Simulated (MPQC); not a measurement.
**C2H3F3 (1,1,1-trifluoroethane) at MP2/cc-pVDZ**

Aim: the energy change on altering one bond length of C2H3F3 (1,1,1-trifluoroethane) at MP2/cc-pVDZ, from 2 runs. 

The results are computed with MPQC 2.3.1.

**1. The molecule**

The species is C2H3F3 (8 atoms), typed as a singlet with charge 0. As SMILES, `CC(F)(F)F`. The shape is that of a PBE0-D4/def2-TZVP optimisation.

Bond lengths: C1–C2 1.497 Å, C2–F3 1.341 Å, C2–F4 1.341 Å, C2–F5 1.341 Å, C1–H6 1.089 Å, C1–H7 1.089 Å, C1–H8 1.089 Å. Some angles: C1–C2–F3 111.8°, C1–C2–F4 111.8°, C1–C2–F5 111.8°, F3–C2–F4 107.1°, F3–C2–F5 107.1°, F4–C2–F5 107.1°, C2–C1–H6 109.3°, C2–C1–H7 109.3°, C2–C1–H8 109.3°, H6–C1–H7 109.7°.

**2. The energy at MP2/cc-pVDZ**

run.in

```
molecule<Molecule>: (
  symmetry = c1
  unit = angstrom
  { atoms geometry } = {
    C  [ -0.615400 -0.141500 0.471500 ]
    C  [ 0.557600 0.109900 -0.423700 ]
    F  [ 1.692800 -0.382000 0.093900 ]
    F  [ 0.395200 -0.458200 -1.627700 ]
    F  [ 0.754200 1.420300 -0.629900 ]
    H  [ -0.441600 0.335800 1.434900 ]
    H  [ -0.738000 -1.214600 0.611200 ]
    H  [ -1.512600 0.273100 0.014000 ]
  }
)
basis<GaussianBasisSet>: (
  name = "cc-pVDZ"
  molecule = $:molecule
  basisdir = "."
  puream = yes
)
mpqc: (
  checkpoint = no
  savestate = no
  restart = no
  do_energy = yes
  do_gradient = no
  optimize = no
  mole<MBPT2>: (
    molecule = $:molecule
    basis = $:basis
    memory = 1000000000
    method = mp
    nfzc = 5
    reference<CLHF>: (
      molecule = $:molecule
      basis = $:basis
      total_charge = 0
      memory = 1000000000
      print_evals = yes
      maxiter = 120
      value_accuracy = 1e-08
      guess_wavefunction<CLHF>: (
        molecule = $:molecule
        total_charge = 0
        memory = 1000000000
        value_accuracy = 1e-3
        basis<GaussianBasisSet>: (
          name = "STO-3G"
          molecule = $:molecule
        )
      )
    )
  )
)
```

The basis set cc-pVDZ is read from a file made from the Basis Set Exchange's data (not shown).

On the command line:

```
$ mpqc run.in > run.out
```

Standard output:

```text
MPQC: Massively Parallel Quantum Chemistry
                                   Version 2.3.1

  Using IntegralV3 by default for molecular integrals evaluation

      CLSCF::init: total charge = 0

      docc = [ 21 ]
      nbasis = 28

  CLSCF::init: total charge = 0

  docc = [ 21 ]
  nbasis = 85

  Molecular formula C2H3F3

  MPQC options:
    matrixkit     = <ReplSCMatrixKit>
    restart       = no
    checkpoint    = no
    savestate     = no
    do_energy     = yes
    do_gradient   = no
    optimize      = no
    write_pdb     = no
    print_mole    = yes
    print_timings = yes

[... 28 lines left out ...]
      nuclear repulsion energy =  202.1164076278
[... 12 lines left out ...]
      iter     3 energy = -370.6802801771 delta = 3.14967e-02
[... 6 lines left out ...]
      total scf energy = -370.6843308641
[... 9 lines left out ...]
  iter     3 energy = -375.8277708948 delta = 1.43117e-02
[... 2 lines left out ...]
  iter     6 energy = -375.8402148213 delta = 6.42867e-04
[... 2 lines left out ...]
  iter     9 energy = -375.8402208936 delta = 7.85507e-06
[... 2 lines left out ...]
  iter    12 energy = -375.8402208937 delta = 1.22888e-07
[... 48 lines left out ...]
Value of the MolecularEnergy: -376.6709886767
[... 64 lines left out ...]
      CLSCF Parameters:
        charge = 0
        ndocc = 21
        docc = [ 21 ]

                               CPU  Wall
mpqc:                        22.60 22.60
  calc:                      22.59 22.59
    mp2-mem:                 22.58 22.58
      mp2 passes:             3.62  3.62
        3. q.t.:              0.09  0.09
        4. q.t.:              0.07  0.07
        compute ecorr:        0.01  0.01
        divide (ia|jb)'s:     0.00  0.00
        erep+1.qt+2.qt:       3.45  3.45
      vector:                18.87 18.87
[... 5 lines of this table left out ...]
          ao_gmat:           18.47 18.48
          init pmax:          0.00  0.00
          local data:         0.00  0.00
          setup:              0.00  0.00
          sum:                0.00  0.00
          symm:               0.00  0.00
[... 6 lines of this table left out ...]
            ao_gmat:          0.03  0.03
            init pmax:        0.00  0.00
            local data:       0.00  0.00
            setup:            0.00  0.00
            sum:              0.00  0.00
            symm:             0.00  0.00
  input:                      0.01  0.01
```

It took 23 s on 1 thread of Intel Xeon 6975P-C (Granite Rapids), shared host; peak memory 0.5 GiB.

**3. The distorted shape at the same level**

input.in

```
% C2H3F3
molecule<Molecule>: (
   symmetry = c1
   unit = angstrom
   { atoms geometry } = {
      C  [ -1.201938 -0.267208 0.919129 ]
      C  [ 0.557600 0.109900 -0.423700 ]
      F  [ 1.692800 -0.382000 0.093900 ]
      F  [ 0.395200 -0.458200 -1.627700 ]
      F  [ 0.754200 1.420300 -0.629900 ]
      H  [ -1.028138 0.210092 1.882529 ]
      H  [ -1.324538 -1.340308 1.058829 ]
      H  [ -2.099138 0.147392 0.461629 ]
   }
)
basis<GaussianBasisSet>: (
   name = "cc-pVDZ"
   molecule = $:molecule
   basisdir = "."
   puream = yes
)
mpqc: (
   checkpoint = no
   savestate = no
   restart = no
   do_energy = yes
   do_gradient = no
   optimize = no
   mole<MBPT2>: (
      molecule = $:molecule
      basis = $:basis
      memory = 1000000000
      method = mp
      nfzc = 5
      reference<CLHF>: (
         molecule = $:molecule
         basis = $:basis
         total_charge = 0
         memory = 1000000000
         print_evals = yes
         maxiter = 120
         value_accuracy = 1e-08
         guess_wavefunction<CLHF>: (
            molecule = $:molecule
            total_charge = 0
            memory = 1000000000
            value_accuracy = 1e-3
            basis<GaussianBasisSet>: (
               name = "STO-2G"
               molecule = $:molecule
            )
         )
      )
   )
)
```

The basis set cc-pVDZ is read from a file made from the Basis Set Exchange's data (not shown).

On the command line:

```
$ mpqc -o input.out input.in
```

Standard output:

```text
MPQC: Massively Parallel Quantum Chemistry
                                   Version 2.3.1

  Using IntegralV3 by default for molecular integrals evaluation

      CLSCF::init: total charge = 0

      docc = [ 21 ]
      nbasis = 28

  CLSCF::init: total charge = 0

  docc = [ 21 ]
  nbasis = 85

  Molecular formula C2H3F3

  MPQC options:
    matrixkit     = <ReplSCMatrixKit>
    restart       = no
    checkpoint    = no
    savestate     = no
    do_energy     = yes
    do_gradient   = no
    optimize      = no
    write_pdb     = no
    print_mole    = yes
    print_timings = yes

[... 39 lines left out ...]
      iter     1 energy = -357.8524237939 delta = 4.04933e-01
[... 2 lines left out ...]
      iter     4 energy = -359.5014422805 delta = 7.30595e-03
[... 13 lines left out ...]
  iter     1 energy = -375.0029309312 delta = 1.57425e-01
[... 2 lines left out ...]
  iter     4 energy = -375.7139267289 delta = 5.01420e-03
[... 2 lines left out ...]
  iter     7 energy = -375.7158315076 delta = 3.12455e-04
[... 2 lines left out ...]
  iter    10 energy = -375.7158352582 delta = 1.01348e-05
[... 2 lines left out ...]
  iter    13 energy = -375.7158352585 delta = 2.91938e-08
[... 48 lines left out ...]
Value of the MolecularEnergy: -376.5624654222
[... 64 lines left out ...]
      CLSCF Parameters:
        charge = 0
        ndocc = 21
        docc = [ 21 ]

                               CPU  Wall
mpqc:                        23.26 23.26
  calc:                      23.25 23.25
    mp2-mem:                 23.25 23.25
      mp2 passes:             3.64  3.64
        3. q.t.:              0.09  0.09
        4. q.t.:              0.08  0.08
        compute ecorr:        0.01  0.01
        divide (ia|jb)'s:     0.00  0.00
        erep+1.qt+2.qt:       3.46  3.46
      vector:                19.52 19.52
[... 5 lines of this table left out ...]
          ao_gmat:           19.15 19.15
          init pmax:          0.00  0.00
          local data:         0.00  0.00
          setup:              0.00  0.00
          sum:                0.00  0.00
          symm:               0.00  0.00
[... 6 lines of this table left out ...]
            ao_gmat:          0.01  0.01
            init pmax:        0.00  0.00
            local data:       0.00  0.00
            setup:            0.00  0.00
            sum:              0.00  0.00
            symm:             0.00  0.00
  input:                      0.01  0.01
```

It took 23 s on 1 thread of Intel Xeon 6975P-C (Granite Rapids), shared host; peak memory 0.5 GiB.

**4. What came out**

Level: MP2/cc-pVDZ, 5 core orbitals frozen.

| quantity | value |
| --- | --- |
| first shape: total energy | -376.67099 Eh |
| first shape: HOMO energy (Hartree–Fock orbitals) | -15.29 eV |
| first shape: LUMO energy (Hartree–Fock orbitals) | 5.07 eV |
| first shape: HOMO–LUMO gap (Hartree–Fock orbitals) | 20.36 eV |
| first shape: correlation energy (5 core orbitals frozen) | -830.8 mEh |
| distorted shape: total energy | -376.56247 Eh |
| distorted shape: HOMO energy (Hartree–Fock orbitals) | -11.50 eV |
| distorted shape: LUMO energy (Hartree–Fock orbitals) | 2.78 eV |
| distorted shape: HOMO–LUMO gap (Hartree–Fock orbitals) | 14.28 eV |
| distorted shape: correlation energy (5 core orbitals frozen) | -846.6 mEh |
| energy change with the C1–C2 bond stretched from 1.497 to 2.245 Å | 2.953 eV |

**Reading.** One bond (distorted shape) is far stretched, which a spin-restricted single reference describes badly; perturbation theory on it can break down and give far too much correlation. With the C1–C2 bond stretched from 1.497 to 2.245 Å the energy rises by 2.95 eV (68 kcal/mol). The first shape isn't relaxed at this level, so the change isn't measured from a minimum. A restricted reference can't describe the breaking bond well at this length.
